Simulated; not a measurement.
Rock-salt YN, treated with HSE06+SOC (plane waves, PAW).

Settings: plane-wave cutoff 460 eV, 8×8×8 k mesh, Fermi–Dirac smearing 0.01 eV, PAW data made under PBE.

The cell has the measured lattice: a = 4.877 Å, b = 4.877 Å, c = 4.877 Å, α = 90.00°, β = 90.00°, γ = 90.00°.

**Question.** Predict the band gap, smallest direct gap on the k points sampled and Γ–Γ gap.

**Answer.** 
band gap: 1.05 eV (on the SCF k mesh) (indirect)
smallest direct gap on the k points sampled: 1.47 eV
Γ–Γ gap: 4.29 eV

Note: cell and atoms aren't relaxed at this level (pressure 0.5 GPa).

The computed numbers hold no vibrational or temperature effects.
